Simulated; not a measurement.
## CF4, SMILES FC(F)(F)F: vertical energies of changing the electron count, step by step

With the DFT code, driven from Python.

Notebook, run cell by cell (the value of a cell's last expression is shown):

In [1]:
```python
import dft as az


def total_energy(molecule, charge=0, unpaired=0):
    calc = (
        molecule.calculation()
        .basis(gaussian="def2-SVPD")
        .correlation("mp2")
    )
    if charge:
        calc = calc.charge(charge)
    if unpaired:
        calc = calc.spin("collinear", total=unpaired)
    report = calc.run(threads=1).report
    if report["published_state_doubts"]:
        print("  doubts:", report["published_state_doubts"])
    return report["free_energy_ev"]
```

In [2]:
```python
system = (
    az.Crystal.molecule()
    .atom("F", [-0.8329, 0.0113, 1.027])
    .atom("C", [-0.0114, -0.0091, -0.0043])
    .atom("F", [1.1229, -0.5143, 0.421])
    .atom("F", [-0.4306, -0.7826, -0.9758])
    .atom("F", [0.2019, 1.221, -0.5094])
)

# delta-SCF style differences, no relaxation
parent = total_energy(system, 0, 0)
cation = total_energy(system, 1, 1)
print(f"E(N)   = {parent:.5f} eV")
print(f"E(N-1) = {cation:.5f} eV  (1 unpaired)")
print(f"vertical ionisation energy {cation - parent:.3f} eV")
anion = total_energy(system, -1, 1)
print(f"E(N+1) = {anion:.5f} eV  (1 unpaired)")
print(f"vertical electron affinity {parent - anion:.3f} eV" + ("" if anion < parent else " (unbound in this basis)"))
print(f"fundamental gap IP - EA = {cation + anion - 2 * parent:.3f} eV")
```
```text
E(N)   = -11869.94444 eV
E(N-1) = -11852.83611 eV  (1 unpaired)
vertical ionisation energy 17.108 eV
E(N+1) = -11867.85067 eV  (1 unpaired)
vertical electron affinity -2.094 eV (unbound in this basis)
fundamental gap IP - EA = 19.202 eV
```

At this unrelaxed geometry removing an electron costs 17.11 eV and an added one is unbound in this basis (by 2.09 eV).

Total energies depend on the basis set; only differences at equal settings carry meaning. The geometry is a force-field or estimated start, not a minimum of this method, and the basis set is short of its limit. All parts are taken at fixed geometry, without zero-point energy. At an unrelaxed start these energies can be a whole eV from those at the minimum, and a small affinity can change sign. A negative electron affinity means that the anion is unbound here; its size hangs on the basis and tends to about zero as the basis grows, and so does its part in any gap built on it. It ran for 29 s on 1 thread of Arm Neoverse V2, with other jobs on the host, peak memory 0.33 GiB.

(Lines on the test bed's own set-up are left out of the output.)
